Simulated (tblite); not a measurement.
# C4H4 (SMILES C#C[C]C): GFN1-xTB

What is the vertical ionisation energy of C4H4 at GFN1-xTB? 

The calculation is run with tblite 0.8.0.

6 further runs of the same task are left out: 6 set aside as unsound or not needed.

## (1) Starting point

C4H4 has 8 atoms, charge 0, and is taken as a triplet. SMILES: `C#C[C]C`. Geometry: relaxed at GFN2-xTB.

Bond lengths: C1–C2 1.264 Å, C2–C3 1.265 Å, C3–C4 1.435 Å, C1–H5 1.050 Å, C4–H6 1.094 Å, C4–H7 1.095 Å, C4–H8 1.093 Å. Angles: C1–C2–C3 171.9°, C2–C3–C4 166.9°, C2–C1–H5 157.9°, C3–C4–H6 110.9°, C3–C4–H7 110.4°, C3–C4–H8 110.9°, H6–C4–H7 108.3°, H6–C4–H8 108.2°, H7–C4–H8 108.1°.

## (2) Energy and forces at GFN1-xTB

The input, script.py:

```python
import json
import numpy as np
from tblite.interface import Calculator

symbols = ["C", "C", "C", "C", "H", "H", "H", "H"]
numbers = np.array([6, 6, 6, 6, 1, 1, 1, 1])
positions = np.array([  # bohr
    [4.492956, 1.143795, 0.513722],
    [2.182728, 0.583075, 0.273651],
    [-0.099059, -0.126838, 0.336976],
    [-2.685395, -0.754511, -0.181773],
    [6.253973, 1.922683, 0.038078],
    [-3.955272, 0.201785, 1.139788],
    [-3.194639, -0.179070, -2.103133],
    [-2.995291, -2.790918, -0.017291],
])

tb = Calculator("GFN1-xTB", numbers, positions, charge=0, uhf=2)
tb.set("verbosity", 0)
wfn = tb.singlepoint()

print(f"Total energy: {wfn.get('energy') * 2625.4996:.8f} kJ/mol")
eps = np.atleast_2d(wfn.get("orbital-energies")) * 27.211386
occ = np.atleast_2d(wfn.get("orbital-occupations"))
filled = occ.sum(axis=0) if eps.shape[0] == 1 else occ[0]
homo = np.nonzero(filled > 0.5)[0].max()
print("  MO   occupation   energy/eV")
for i in range(max(0, homo - 4), min(eps.shape[1], homo + 5)):
    print(f"{i + 1:4d} {filled[i]:10.4f} {eps[0, i]:12.4f}")
mu = wfn.get("dipole") * 2.541746
print(f"Dipole moment: {np.linalg.norm(mu):.4f} D, components " + " ".join(f"{c:.4f}" for c in mu))
q = wfn.get("charges")
g = wfn.get("gradient")
print("atom     charge      dE/dx        dE/dy        dE/dz   (Eh/bohr)")
for i, s in enumerate(symbols):
    print(f"{s:<2}{i + 1:<3} {q[i]:9.4f} {g[i, 0]:12.7f} {g[i, 1]:12.7f} {g[i, 2]:12.7f}")
print(f"gradient norm {np.linalg.norm(g):.6f} Eh/bohr")
out = {k: np.asarray(wfn.get(k)).tolist() for k in ("energy", "gradient", "charges", "dipole", "orbital-energies", "orbital-occupations")}
out.update(symbols=symbols, positions=(positions * 0.529177210903).tolist())
json.dump(out, open("results.json", "w"))
```

Run with:

```sh
python script.py
```

Output:

```text
Total energy: -27322.84577239 kJ/mol
  MO   occupation   energy/eV
   7     2.0000     -14.2603
   8     2.0000     -12.8230
   9     2.0000     -12.8179
  10     1.0000      -9.4849
  11     1.0000      -9.3600
  12     0.0000      -4.2431
  13     0.0000      -3.8013
  14     0.0000      -3.6248
  15     0.0000      -2.3174
Dipole moment: 1.5006 D, components -1.3871 -0.2037 -0.5352
atom     charge      dE/dx        dE/dy        dE/dz   (Eh/bohr)
C 1     -0.1051    0.0017625    0.0004356   -0.0003270
C 2     -0.0038   -0.0021027   -0.0003700    0.0005108
C 3     -0.0507   -0.0013302    0.0000247   -0.0012692
C 4     -0.0477    0.0048110    0.0008645    0.0008696
H 5      0.0592   -0.0064438   -0.0020755    0.0000602
H 6      0.0481    0.0011021    0.0001988   -0.0001244
H 7      0.0514    0.0012536    0.0000219    0.0005061
H 8      0.0487    0.0009474    0.0009001   -0.0002261
gradient norm 0.009324 Eh/bohr
```

Run time: 0.18 s. Hardware: 1 thread of Arm Neoverse V1, shared host.

## (3) The doublet cation: the charge distribution at GFN1-xTB

The input, molecule.sdf:

```

     RDKit          3D

  8  7  0  0  0  0  0  0  0  0999 V2000
    2.3776    0.6053    0.2718 C   0  0  0  0  0  2  0  0  0  0  0  0
    1.1550    0.3086    0.1448 C   0  0  0  0  0  2  0  0  0  0  0  0
   -0.0524   -0.0671    0.1783 C   0  0  0  0  0  2  0  0  0  0  0  0
   -1.4210   -0.3993   -0.0962 C   0  0  0  0  0  0  0  0  0  0  0  0
    3.3095    1.0174    0.0202 H   0  0  0  0  0  0  0  0  0  0  0  0
   -2.0930    0.1068    0.6032 H   0  0  0  0  0  0  0  0  0  0  0  0
   -1.6905   -0.0948   -1.1129 H   0  0  0  0  0  0  0  0  0  0  0  0
   -1.5850   -1.4769   -0.0092 H   0  0  0  0  0  0  0  0  0  0  0  0
  2  1  1  0
  3  2  1  0
  4  3  1  0
  5  1  1  0
  6  4  1  0
  7  4  1  0
  8  4  1  0
M  RAD  3   1   3   2   3   3   3
M  END
$$$$
```

The input, job.py:

```python
"""GFN1-xTB solvation energies"""
import json
import numpy as np
from tblite.interface import Calculator
from rdkit import Chem

mol = Chem.MolFromMolFile("molecule.sdf", removeHs=False, sanitize=False)
symbols = [a.GetSymbol() for a in mol.GetAtoms()]
numbers = np.array([a.GetAtomicNum() for a in mol.GetAtoms()])
positions = mol.GetConformer().GetPositions() / 0.5291772

def energy(solvent=None):
    xtb = Calculator("GFN1-xTB", numbers, positions, charge=1, uhf=1)
    xtb.set("verbosity", 0)
    if solvent:
        xtb.add("alpb-solvation", solvent)
    return xtb.singlepoint()

res = energy()
solvents = ["water", "chcl3", "woctanol", "dmso", "toluene", "octanol"]
runs = [energy(s) for s in solvents]
print(f"gas phase: E = {res.get('energy'):.8f} Eh, dipole {np.linalg.norm(res.get('dipole')) * 2.541746:.3f} D")
print("solvent          dG(solv)/kcal/mol   dipole/D")
for s, x in zip(solvents, runs):
    print(f"{s:<14} {(x.get('energy') - res.get('energy')) * 627.5095:12.4f} {np.linalg.norm(x.get('dipole')) * 2.541746:12.3f}")
out = {k: np.asarray(res.get(k)).tolist() for k in ("energy", "gradient", "charges", "dipole", "orbital-energies", "orbital-occupations")}
out.update(symbols=symbols, positions=(positions * 0.529177210903).tolist(), state_energies=[float(x.get("energy")) for x in runs], state_dipoles=[float(np.linalg.norm(x.get("dipole"))) for x in runs])
json.dump(out, open("results.json", "w"))
```

Run with:

```sh
python job.py
```

Output:

```text
gas phase: E = -9.92891536 Eh, dipole 1.646 D
solvent          dG(solv)/kcal/mol   dipole/D
water              -50.2970        1.193
chcl3              -47.2357        1.491
woctanol           -47.8400        1.359
dmso               -52.1830        1.341
toluene            -36.3727        1.512
octanol            -47.9577        1.457
```

Run time: 0.26 s. Hardware: 1 thread of Arm Neoverse V1, shared host.

Atomic charges (e):

```
atom  Mulliken
  C1    +0.182
  C2    +0.063
  C3    +0.203
  C4    -0.048
  H5    +0.163
  H6    +0.152
  H7    +0.136
  H8    +0.150
```

## (4) Results

Level: GFN1-xTB.

```
                                             quantity         value
                           triplet C4H4: total energy  -10.40672 Eh
                          triplet C4H4: dipole moment        1.50 D
  triplet C4H4: HOMO energy (as the program lists it)      -9.36 eV
  triplet C4H4: LUMO energy (as the program lists it)      -4.24 eV
               triplet C4H4: largest force on an atom    0.348 eV/Å
                         doublet cation: total energy   -9.92892 Eh
doublet cation: HOMO energy (as the program lists it)     -16.76 eV
doublet cation: LUMO energy (as the program lists it)     -16.64 eV
             doublet cation: largest force on an atom    2.110 eV/Å
   vertical ionisation energy (to the doublet cation)     13.002 eV
```

What this shows: The vertical ionisation energy comes to 13.00 eV (1254 kJ/mol). The largest force (triplet C4H4) is 0.35 eV/Å: the shape isn't a stationary point for this species at this level. No empirical shift is applied, and without it xTB methods put this difference several eV too high. Mulliken charges (triplet C4H4) run from -0.11 on C1 to +0.06 on H5.
